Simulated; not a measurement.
# How far each method lies from RCCSDT(Q) for [OH···H···SiH2], singlet

Geometry: a point of a hydrogen-transfer path between rigid fragments, not a stationary point.

```yaml
atoms:
  - { symbol: O, position_ang: [-1.9938, 0.0172, 0.0000] }
  - { symbol: H, position_ang: [-2.2431, 0.9438, 0.0000] }
  - { symbol: H, position_ang: [-0.7288, 0.0172, 0.0000] }
  - { symbol: Si, position_ang: [1.1182, 0.0172, 0.0000] }
  - { symbol: H, position_ang: [1.7304, -0.8571, 1.0900] }
  - { symbol: H, position_ang: [1.7304, -0.8571, -1.0900] }
```

Basis cc-pVDZ. Correlated methods freeze the noble-gas cores, which leaves 14 electrons in 46 orbitals. Prefix R: restricted or restricted open-shell reference; prefix U: unrestricted. Active spaces: pair = (2e, 2o) about the gap.

Full CI isn't at hand for all of this; RCCSDT(Q) serves as the reference, and is uncertain by about the last step of the cluster series. The frozen core follows each run's orbitals, which can shift R against U totals by a few meV.

Unrestricted rows (U) aren't spin-pure: their determinants' ⟨S²⟩ exceeds S(S+1) by up to 0.72, so they mix in states of higher spin.

- UHF ⟨S²⟩: 0.720
- T1 diagnostic (RCCSD): 0.0187
- largest doubles amplitude (RCCSD): 0.131

**Question.** From what is known of these methods and the diagnostics, rank them by the size of their error in total energy against RCCSDT(Q) in cc-pVDZ, smallest first (an estimate: the text doesn't fix the numbers).
A. MRCISD+Q (pair space)
B. UCCSDT
C. RHF
D. UCCSD(T)
E. UCCSD

**Answer.** B (4.2 kJ/mol), D (13.9 kJ/mol), A (16.8 kJ/mol), E (38.3 kJ/mol), C (944.2 kJ/mol).

All errors are against RCCSDT(Q) in cc-pVDZ. Within each family the higher level lies nearer, as is usual though not guaranteed.

Run times: 19 timed runs behind this (inputs of 6 atoms) took 0.75 s to 1.9 min of wall time each (median 5 s), on one thread of Arm Neoverse V1. Of these: CCSD(T)/cc-pVDZ (2 runs), 2.6 to 14 s each; CCSDT(Q)/cc-pVDZ (2 runs), 25 s to 1.9 min each. Launch command: `dft run in.yaml --threads 1 --pin off --events-out ev --progress --plain --max-ram 2393MiB`. The times give a sense of scale, and aren't a controlled comparison. The hosts were shared, and the program was a development build.
